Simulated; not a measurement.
Pulling on the O1–H2 bond in OH (multiplicity 2 held). Energies count from the point at 0.977 Å.


Signs of static correlation in cc-pVTZ, with CASSCF(7,5), from runs.

```
R (Å)  T1 of restricted CCSD  ⟨S²⟩ of UHF  largest double amplitude of restricted CCSD  weight of the CASSCF reference in MRCISD  CASSCF natural occupations
-----  ---------------------  -----------  -------------------------------------------  ----------------------------------------  --------------------------
0.781                  0.011        0.755                                        0.044                                     0.962    2.00 2.00 1.99 1.00 0.01
0.879                  0.011        0.755                                        0.047                                     0.960    2.00 2.00 1.98 1.00 0.02
0.977                  0.012        0.756                                        0.048                                     0.960    2.00 2.00 1.98 1.00 0.02
1.074                  0.014        0.758                                        0.051                                     0.959    2.00 2.00 1.96 1.00 0.04
1.172                  0.015        0.767                                        0.056                                     0.958    2.00 2.00 1.95 1.00 0.05
1.319                  0.019        0.898                                        0.097                                     0.958    2.00 2.00 1.91 1.00 0.09
1.465                  0.025        1.225                                          [?]                                     0.958    2.00 2.00 1.85 1.00 0.15
1.709                  0.045        1.532                                          [?]                                     0.960    2.00 2.00 1.70 1.00 0.30
1.954                  0.091        1.659                                        0.336                                     0.962    2.00 2.00 1.51 1.00 0.49
2.247                  0.206        1.720                                        0.283                                     0.963    2.00 2.00 1.32 1.00 0.68
2.637                  0.317        1.747                                        0.104                                     0.964    2.00 2.00 1.16 1.00 0.84
3.126                  0.368        1.755                                        0.057                                     0.964    2.00 2.00 1.07 1.00 0.93
3.907                  0.389        1.757                                        0.059                                     0.964    2.00 2.00 1.02 1.00 0.98
```

Q: What belongs in the gaps?

A: 
- 1.465, largest double amplitude of restricted CCSD: 0.152
- 1.709, largest double amplitude of restricted CCSD: 0.252

Doubts at one or more of the structures used: a restricted determinant that unrestricted orbitals would lower (RO-CCSD(T)/cc-pVTZ); other coupled-cluster roots lie near (RO-CCSD(T)/cc-pVTZ); T1 above 0.05 (RO-CCSD(T)/cc-pVTZ, U-CCSD(T)/cc-pVTZ); a spin-contaminated determinant (U-CCSD(T)/cc-pVTZ).
